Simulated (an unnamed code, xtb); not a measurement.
## Two isomers of C5H14N+

We compare I, `CCCC[NH2+]C`, a singlet, with II, `C[NH2+]C(C)(C)C`, a singlet. Both are isolated ions in the gas phase, relaxed with B3LYP/def2-SVP; the shapes shown needn't be the lowest conformers.

I (Å):

```xyz
20

C    -3.4520   -0.6695   -0.1112
C    -2.6870   -1.1835   -1.3331
C    -1.5253   -2.1415   -1.0164
C    -0.4022   -1.5667   -0.1595
C     1.3882    0.2423   -0.0641
N     0.2884   -0.4053   -0.8480
H    -4.3072   -0.0505   -0.4200
H    -3.8478   -1.5036    0.4901
H    -2.8326   -0.0454    0.5562
H    -3.3803   -1.7209   -1.9994
H    -2.3316   -0.3303   -1.9464
H    -1.0987   -2.5469   -1.9516
H    -1.9094   -3.0169   -0.4664
H    -0.7646   -1.1765    0.8024
H     0.3808   -2.3110    0.0450
H    -0.4246    0.2970   -1.0913
H     0.6560   -0.7320   -1.7530
H     0.9715    0.6288    0.8744
H     1.8168    1.0635   -0.6531
H     2.1579   -0.5094    0.1513
```

II (Å):

| atom | x (Å) | y (Å) | z (Å) |
| --- | --- | --- | --- |
| C | -0.6161 | 0.5479 | -2.1933 |
| C | -0.3667 | -0.1024 | 0.3502 |
| C | -0.8039 | 1.2883 | 0.8134 |
| C | -1.5349 | -1.0876 | 0.2832 |
| C | 0.7773 | -0.6469 | 1.2124 |
| N | 0.2406 | 0.0297 | -1.0806 |
| H | -0.0188 | 0.5644 | -3.1144 |
| H | -1.4798 | -0.1132 | -2.3257 |
| H | -0.9503 | 1.5632 | -1.9524 |
| H | 1.0757 | 0.6254 | -0.9998 |
| H | 0.5992 | -0.8986 | -1.3425 |
| H | -1.6479 | 1.6840 | 0.2300 |
| H | 0.0257 | 2.0135 | 0.7844 |
| H | -1.1386 | 1.2210 | 1.8586 |
| H | -1.2283 | -2.0655 | -0.1228 |
| H | -1.9056 | -1.2625 | 1.3035 |
| H | -2.3810 | -0.7034 | -0.3050 |
| H | 0.4265 | -0.7711 | 2.2467 |
| H | 1.6373 | 0.0423 | 1.2400 |
| H | 1.1225 | -1.6344 | 0.8642 |

Runs give these differences E(II) − E(I): GFN2-xTB −0.337 eV; HF/STO-3G −0.239 eV (at GFN2-xTB geometries); r2SCAN-D4/def2-SVP −0.323 eV (at GFN2-xTB geometries).

Question: Estimate E(II) − E(I) at the level CCSD(T)/def2-SVP + ΔMP2/def2-TZVPP.

Answer: Calculated at CCSD(T)/def2-SVP + ΔMP2/def2-TZVPP: E(II) − E(I) = −0.306 eV, so structure II lies lower.

The same difference at several levels:

```csv
level,geometry,E(II) − E(I) (eV),departure from the last row (eV),"job, with rough time for the two"
GFN2-xTB,GFN2-xTB,−0.337,−0.032,optimisation
HF/STO-3G,GFN2-xTB,−0.239,+0.067,"single point, 0.32 s"
r2SCAN-D4/def2-SVP,GFN2-xTB,−0.323,−0.017,"single point, 3.8 s"
B3LYP/def2-SVP,B3LYP/def2-SVP,−0.189,+0.117,"optimisation, 31 s"
HF/def2-SVP,B3LYP/def2-SVP,−0.168,+0.137,part of the CCSD(T) run
MP2/def2-SVP,B3LYP/def2-SVP,−0.341,−0.035,part of the CCSD(T) run
CCSD(T)/def2-SVP,B3LYP/def2-SVP,−0.318,−0.012,single point
CCSD(T)/def2-SVP + ΔMP2/def2-TZVPP,B3LYP/def2-SVP,−0.306,,"single point, 90 s"
```

As drawn, both hold the same kinds of bond in the same numbers. Structure I has 2 methyl groups, II 4.

None of the levels shown reverses the order. The largest departure from CCSD(T)/def2-SVP + ΔMP2/def2-TZVPP is that of HF/def2-SVP, 0.137 eV. The last row adds to CCSD(T) the change of the MP2 difference between the two basis sets, here +0.012 eV.

With thermal terms from frequencies at re-optimised GFN2-xTB minima (ideal gas, soft modes damped towards free rotors, one conformer each, 298.15 K, 1 atm): on the last row, ΔE + ΔZPE = −0.341, ΔH = −0.334, ΔG = −0.320 eV.

The correlated steps freeze 6 core orbitals. Programs: unnamed code, xtb 6.7.1; the last row on 4 threads of Arm Neoverse V2 on a shared host.

Wall times with 20 atoms in the input: unnamed code (10 runs), 0.16 to 36 s each. They ran on 4 threads of Arm Neoverse V2. Each time covers all that its run computed. The machines were shared, and the unnamed code was a development build.
